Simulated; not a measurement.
Job for the program: R-PBE/def2-TZVPPD on H2O (SMILES O) with ghost functions, monomers drawn apart or pushed together. Files ending in .json are basis or fitting sets from the Basis Set Exchange.

Input:
```yaml
crystal:
  periodic: [false, false, false]
  atoms:
    - {symbol: O, position_ang: [0.48899496, 0.24913532, 4.35925801]}
    - {symbol: H, position_ang: [1.23377577, -0.36828840, 4.33317692]}
    - {symbol: H, position_ang: [-0.25896597, -0.22875627, 4.74494706]}
basis:
  gaussian:
    orbitals: def2-TZVPPD.json
    ghost_atoms:
      - {symbol: B, position_ang: [-0.32077891, 0.54307438, 1.32237923]}
      - {symbol: F, position_ang: [-0.58585563, -0.69212587, 0.77599864]}
      - {symbol: H, position_ang: [0.71386174, 1.04776723, 0.98142700]}
      - {symbol: H, position_ang: [-1.28113066, 1.23265026, 1.53135889]}
hamiltonian:
  xc: {name: PBE}
scf: {lower_state_search: off}
```

Output:

```
WARN dft: RAYON_NUM_THREADS=1 ignored (pool sized by the plan → 1); use --threads N
Functional definition: PBE
these checks for a lower state are left out or cut short: stability, starts, cluster_reference, orbital_swaps, neighbouring_geometries, increment
integrals: 0.06 GiB planned
739 factors; their error is unknown
mean field: 0.55 GiB planned
mean field evaluation 1: about -2072.8570 eV, gradient 6.0e1 eV
mean field evaluation 2: about -2041.9185 eV, gradient 1.3e2 eV
mean field evaluation 4: about -2078.5019 eV, gradient 1.1e0 eV
mean field evaluation 8: about -2078.5012 eV, gradient 2.3e-1 eV
mean field -2078.50122851 eV, -76.3835112890 hartree, gradient 4.3e-6 eV, S^2 0.000000; 0 other end points of the search recorded, 0 dependent functions left out
reference -2078.50126860 eV, -76.3835127623 hartree; 5, 5 occupied and 180, 180 virtual orbitals, 739 factors
Total energy: -2078.50126860 eV, -76.3835127623 hartree
Checks for a lower state left out: stability, starts, cluster_reference, orbital_swaps, neighbouring_geometries, increment
```

Self-consistency was reached.

Cost: roughly 1.2 core-seconds.
